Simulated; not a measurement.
Reaction: C2H6S (methylsulfanylmethane, SMILES S(C)C) → C2H5S (SMILES [CH2]SC, doublet) + H (doublet) (the C-H bond breaks)
Each species at its own B3LYP-D3(BJ)/def2-TZVP minimum.

Quantity: bond dissociation energy (0 K, harmonic B3LYP-D3(BJ) zero-point energies), in kcal/mol. Radicals and triplets start from unrestricted determinants; spin-orbit coupling is neglected. CBS(X,Y): correlation extrapolated as X^-3, Hartree-Fock from the larger set. A bracket is a step between two methods taken in the basis named. The functionals are non-relativistic, so their misses hold any scalar relativity. Double hybrids freeze cores in their MP2 part. '+ core + X2C': CCSD(T) terms for core correlation (cc-pwCVTZ, 1s frozen past Ne) and scalar relativity (cc-pVTZ-DK). For partners of very few electrons the exact lower level stands in for a higher one.

CCSD(T)/CBS(cc-pV(T+d)Z,cc-pV(Q+d)Z) + [CCSDT(Q) - CCSD(T)]/cc-pV(D+d)Z + core + X2C gives 92.3 kcal/mol.

Q: What does PBE/def2-TZVPD give here, and how do the other levels compare?

A: PBE gives 86.6 kcal/mol, 5.7 kcal/mol below it. Differences of the others: r2SCAN/def2-TZVPD -6.0; B3LYP/def2-TZVPD -3.4; wB97M-V/def2-TZVPD -0.9; B2PLYP/def2-TZVPD -3.1; CCSD(T)/CBS(cc-pV(T+d)Z,cc-pV(Q+d)Z) + core + X2C 0.1 kcal/mol. Nearer than PBE: B3LYP/def2-TZVPD, wB97M-V/def2-TZVPD, B2PLYP/def2-TZVPD, CCSD(T)/CBS(cc-pV(T+d)Z,cc-pV(Q+d)Z) + core + X2C.
